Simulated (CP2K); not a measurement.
**CH2ClFO (SMILES OC(F)Cl) at GFN1-xTB**

Aim: the energy change on altering one bond length of CH2ClFO at GFN1-xTB, from 2 runs. 

The results are computed with CP2K 2026.2.

2 further runs of the same task are left out: 1 that didn't finish, 1 set aside as unsound or not needed.

### 1 Starting point

CH2ClFO: 6 atoms, total charge 0, spin state singlet. As SMILES, `OC(F)Cl`. Geometry: relaxed at PBE0-D4/def2-TZVP. This is one conformer, not always the lowest.

Bond lengths: O1–C2 1.346 Å, C2–F3 1.357 Å, C2–Cl4 1.794 Å, O1–H5 0.965 Å, C2–H6 1.088 Å. Angles: O1–C2–F3 111.5°, O1–C2–Cl4 112.4°, F3–C2–Cl4 106.8°, O1–C2–H6 109.1°, F3–C2–H6 109.3°, Cl4–C2–H6 107.6°, C2–O1–H5 109.3°.

### 2 The energy at GFN1-xTB

Input file molecule.xyz:

```xyz
6

O      0.504000     0.977100    -0.218300
C      0.086600    -0.212700     0.253800
F      0.593100    -1.241100    -0.471900
Cl    -1.699400    -0.378700     0.209500
H      0.156400     1.107000    -1.109400
H      0.401400    -0.315500     1.290300
```

Input file gas.inp:

```
&GLOBAL
    PROJECT gas
    RUN_TYPE ENERGY
    PRINT_LEVEL MEDIUM
&END GLOBAL
&FORCE_EVAL
    METHOD QUICKSTEP
    &DFT
        CHARGE 0
        MULTIPLICITY 1
        &QS
            METHOD XTB
            EPS_DEFAULT 1.0E-10
            &XTB
                GFN_TYPE 1
                CHECK_ATOMIC_CHARGES F
            &END XTB
        &END QS
        # no periodic images
        &POISSON
            PERIODIC NONE
            POISSON_SOLVER ANALYTIC
        &END POISSON
        # self-consistent field
        &SCF
            SCF_GUESS ATOMIC
            EPS_SCF 1.0E-06
            MAX_SCF 150
            &DIAGONALIZATION
                ALGORITHM STANDARD
            &END DIAGONALIZATION
            &MIXING
                METHOD BROYDEN_MIXING
                ALPHA 0.3
                NBUFFER 8
            &END MIXING
        &END SCF
        &PRINT
            &MOMENTS
                PERIODIC F
                REFERENCE COM
                MAX_MOMENT 1
            &END MOMENTS
            &MO ON
                ENERGIES T
                OCCUPATION_NUMBERS T
                NDIGITS 6
                &EACH
                    QS_SCF 0
                &END EACH
                ADD_LAST NUMERIC
            &END MO
            &HIRSHFELD OFF
            &END HIRSHFELD
        &END PRINT
    &END DFT
    &SUBSYS
        &CELL
            ABC [angstrom] 10.3 10.3 10.4
            PERIODIC NONE
        &END CELL
        &TOPOLOGY
            COORD_FILE_NAME molecule.xyz
            COORD_FILE_FORMAT XYZ
            &CENTER_COORDINATES
            &END CENTER_COORDINATES
        &END TOPOLOGY
    &END SUBSYS
&END FORCE_EVAL
```

Started as:

```console
OMP_NUM_THREADS=1 cp2k.psmp gas.inp > gas.out
```

Output:

```text
CP2K| version string:                                       CP2K version 2026.2
[...]
 GLOBAL| Method name                                                        CP2K
[...]
 GLOBAL| Run type                                                         ENERGY
[...]
                             - Atoms:                                          6
[...]
                             - Spherical basis functions:                     25
[...]
 Number of electrons:                                                         26
[...]
     1 NoMix/Diag. 0.30E+00    0.0     0.99628105       -17.0891726551 -1.71E+01
[...]
    31 Broy./Diag. 0.30E+00    0.0     0.00000042       -17.2914871545  8.78E-07
  *** SCF run converged in    31 steps ***
[...]
 TB_DIPOLE| Moment [Debye]         -0.19904166       0.81316445       0.04845458
 TB_DIPOLE| Derivative [a.u.]       0.00000000       0.00000000       0.00000000
[...]
 ENERGY| Total FORCE_EVAL ( QS ) energy [hartree]            -17.291487154512062
[...]
```

It took 0.34 s on 1 thread of Arm Neoverse V1, shared host.

### 3 The distorted shape

Input file molecule.xyz:

```xyz
6

O      0.573508     0.951124    -0.040110
C      0.156108    -0.238676     0.431990
F      0.662608    -1.267076    -0.293710
Cl    -1.629892    -0.404676     0.387690
H      0.156400     1.107000    -1.109400
H      0.470908    -0.341476     1.468490
```

Input file mol.inp:

```
&global
    project mol
    run_type ENERGY
    print_level MEDIUM
&end
&force_eval
    method Quickstep
    &dft
        charge 0
        multiplicity 1
        &qs
            method XTB
            eps_default 1.0E-10
            &xtb
                gfn_type 1
                check_atomic_charges F
            &end
        &end
        &poisson
            periodic NONE
            poisson_solver ANALYTIC
        &end
        &scf
            scf_guess ATOMIC
            eps_scf 1.0E-06
            max_scf 150
            &diagonalization
                algorithm STANDARD
            &end
            &mixing
                method BROYDEN_MIXING
                alpha 0.3
                nbuffer 8
            &end
        &end
        &print
            &moments
                periodic F
                reference COM
                max_moment 1
            &end
            &mo ON
                energies T
                occupation_numbers T
                ndigits 6
                &each
                    qs_scf 0
                &end
                add_last NUMERIC
            &end
            &hirshfeld OFF
            &end
        &end
    &end
    &subsys
        &cell
            abc [angstrom] 10.3 10.4 10.6
            periodic NONE
        &end
        &topology
            coord_file_name molecule.xyz
            coord_file_format XYZ
            &center_coordinates
            &end
        &end
    &end
&end
```

Started as:

```console
OMP_NUM_THREADS=1 cp2k.psmp -i mol.inp -o mol.out
```

Output:

```text
CP2K| version string:                                       CP2K version 2026.2
[...]
 GLOBAL| Method name                                                        CP2K
[...]
 GLOBAL| Run type                                                         ENERGY
[...]
                             - Atoms:                                          6
[...]
                             - Spherical basis functions:                     25
[...]
 Number of electrons:                                                         26
[...]
     1 NoMix/Diag. 0.30E+00    0.0     0.99962791       -17.0540683493 -1.71E+01
[...]
    29 Broy./Diag. 0.30E+00    0.0     0.00000046       -17.2715997400 -2.07E-07
  *** SCF run converged in    29 steps ***
[...]
 TB_DIPOLE| Moment [Debye]         -0.26632463       0.86065015      -0.18286438
 TB_DIPOLE| Derivative [a.u.]       0.00000000       0.00000000       0.00000000
[...]
 ENERGY| Total FORCE_EVAL ( QS ) energy [hartree]            -17.271599739954382
[...]
```

Wall time 0.34 s (1 thread of Arm Neoverse V1, shared host).

### 4 Results

At GFN1-xTB:

| quantity | value |
| --- | --- |
| first shape: total energy | -17.29149 Eh |
| first shape: dipole moment (from atomic charges alone) | 0.84 D |
| first shape: HOMO energy | -12.97 eV |
| first shape: dispersion energy | -3.43 kJ/mol |
| distorted shape: total energy | -17.27160 Eh |
| distorted shape: dipole moment (from atomic charges alone) | 0.92 D |
| distorted shape: HOMO energy | -12.94 eV |
| distorted shape: dispersion energy | -3.45 kJ/mol |
| energy change with the O1–H5 bond stretched from 0.965 to 1.158 Å | 0.541 eV |

In words: With the O1–H5 bond stretched from 0.965 to 1.158 Å the energy rises by 0.54 eV (12.5 kcal/mol). The first shape isn't relaxed at this level, so the change isn't measured from a minimum. The dipole (first shape) comes from point charges on the atoms alone, without atomic dipoles, so it is partial. The dipole (distorted shape) comes from point charges on the atoms alone, without atomic dipoles, so it is partial.
